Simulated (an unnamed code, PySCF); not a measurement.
System: CH3NO, charge 0, singlet. CH3NO (SMILES O=CN).
B3LYP-D3(BJ)/def2-TZVP minimum from the unnamed code:
```
C
O 1 1.2093
N 1 1.3564 2 124.95
H 3 1.0045 1 121.30 2 180.00
H 3 1.0072 4 119.31 1 180.00
H 1 1.1056 2 122.73 3 180.00
```

Total energies in hartree (unnamed code). UHF or UKS for unpaired electrons; spin-orbit terms are left out. Correlated methods leave the cores frozen. No relativity. Where a partner has so few electrons that a lower coupled-cluster level is exact, that level stands in.

```csv
species,HF/cc-pVTZ,CCSD(T)/cc-pVTZ,HF/cc-pVQZ,CCSD(T)/cc-pVQZ,CCSD(T)/cc-pVDZ,CCSDT(Q)/cc-pVDZ
1: CH3NO (SMILES NC=O),-169.00155,-169.64159,-169.01492,-169.69553,-169.46438,-169.46646
2: N (quartet),-54.40069,-54.51471,-54.40372,-54.52482,-54.47850,-54.47866
3: C (triplet),-37.69157,-37.78076,-37.69331,-37.78654,-37.76038,-37.76071
4: O (triplet),-74.81176,-74.97396,-74.81729,-74.99357,-74.90995,-74.91013
5: H (doublet),-0.49981,-0.49981,-0.49995,-0.49995,-0.49928,-0.49928
```

Question: Work out the enthalpy of formation at 298 K (by atomisation, with ideal-gas terms from PySCF's Hessian at B3LYP-D3(BJ)/def2-TZVP and the atoms' measured values of the G2/97 table; no spin-orbit terms) in kcal/mol: take Hartree-Fock from cc-pVQZ, extrapolate the CCSD(T) correlation energy as X^-3 (X = 3, 4), and add CCSDT(Q) - CCSD(T) in cc-pVDZ. The further terms named in the bracket sum to +0.83246 hartree. 1 hartree = 627.51 kcal/mol.

Answer: 
Species 1: correlation (64·(-0.68061) - 27·(-0.64004))/37 = -0.71022; step -0.00208; E1 = -169.01492 + (-0.71022) + (-0.00208) = -169.72722
Species 2: correlation (64·(-0.12110) - 27·(-0.11402))/37 = -0.12627; step -0.00016; E2 = -54.40372 + (-0.12627) + (-0.00016) = -54.53015
Species 3: correlation (64·(-0.09323) - 27·(-0.08919))/37 = -0.09618; step -0.00033; E3 = -37.69331 + (-0.09618) + (-0.00033) = -37.78982
Species 4: correlation (64·(-0.17628) - 27·(-0.16220))/37 = -0.18655; step -0.00018; E4 = -74.81729 + (-0.18655) + (-0.00018) = -75.00402
Species 5: correlation (64·(0.00000) - 27·(0.00000))/37 = 0.00000; step +0.00000; E5 = -0.49995 + (0.00000) + (+0.00000) = -0.49995
+1·E1 -1·E2 -1·E3 -1·E4 -3·E5 +0.83246 = -0.07092 hartree = -44.5 kcal/mol. Measured: -46.3 kcal/mol, -193.9 kJ/mol (CRC Handbook, as tabulated in the package chemicals); atomic spin-orbit terms, which the calculations lack, would raise the computed values. The composite differs from it by +1.8 kcal/mol; core, relativistic and spin-orbit terms are not in it.
